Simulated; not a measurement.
Results of r²SCAN+rVV10 (plane waves, PAW) for chalcopyrite ZnSnP₂.

Settings: plane-wave cutoff 560 eV, 8×8×8 k mesh, Fermi–Dirac smearing 0.01 eV, scalar-relativistic PAW data made under PBE.

Computed at the level's own relaxed cell.

**Question.** What does this level give for the pressure derivative B′ of the bulk modulus, c axis length, equilibrium volume per atom, lattice parameter a and bulk modulus B0?

**Answer.** 
- pressure derivative B′ of the bulk modulus: 4.5
- c axis length: 11.288 Å
- equilibrium volume per atom: 22.36 Å³/atom
- lattice parameter a: 5.630 Å
- bulk modulus B0: 76.1 GPa

Note: the relaxation could not lower the start's symmetry, so the cell can be a saddle point above a distorted one; the bulk modulus comes from volumes at which shape and atoms were relaxed.

Spin–orbit coupling is not included.

Static lattice: no zero-point or thermal effects.
